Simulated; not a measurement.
Input (CCSD(T)/6-31G):

Input:
```yaml
crystal:
  periodic: [false, false, false]
  atoms:
    - {symbol: C, position_ang: [-0.57228123, 0.00747040, -0.00078176]}
    - {symbol: F, position_ang: [0.71108630, -0.07346237, -0.05506023]}
    - {symbol: H, position_ang: [-0.92248287, 0.17658991, 1.10430640]}
    - {symbol: H, position_ang: [-0.90855118, 1.12961277, 0.01268942]}
    - {symbol: H, position_ang: [-1.13505528, -0.68986378, -0.61676320]}
basis:
  gaussian:
    orbitals: 6-31G
total_charge: 1
magnetization: {spin_polarized: true, initial_magnetization: 1}
correlation: {method: ccsd_t, electrons: outside_noble_gas}
```

End of the output:

```
determinant -3769.59289910 eV, -138.5299839199 hartree, with singles and doubles -3775.74899885 eV, -138.7562164132 hartree
determinant -3767.83323475 eV, -138.4653174479 hartree, with singles and doubles -3773.72730003 eV, -138.6819203518 hartree
2 core orbitals not correlated
reference -3769.59289910 eV, -138.5299839199 hartree; 7, 6 occupied and 15, 16 virtual orbitals, 298 factors
second order -5.78936089 eV of doubles, -0.00000000 eV of singles
coupled cluster: 0.06 GiB planned
cycle   1  -6.15588358 eV  change    2.2e-4 eV  update   1.1e-3
cycle   2  -6.15599503 eV  change   -1.1e-4 eV  update   6.3e-4
cycle   3  -6.15576561 eV  change    2.3e-4 eV  update   3.4e-4
cycle   4  -6.15582663 eV  change   -6.1e-5 eV  update   1.2e-4
cycle   5  -6.15602556 eV  change   -2.0e-4 eV  update   3.0e-5
cycle   6  -6.15607184 eV  change   -4.6e-5 eV  update   1.3e-5
cycle   7  -6.15606957 eV  change    2.3e-6 eV  update   3.0e-6
perturbative correction -0.12660791 eV, -0.0046527548 hartree
Total energy: -3775.87557657 eV, -138.7608680586 hartree
```
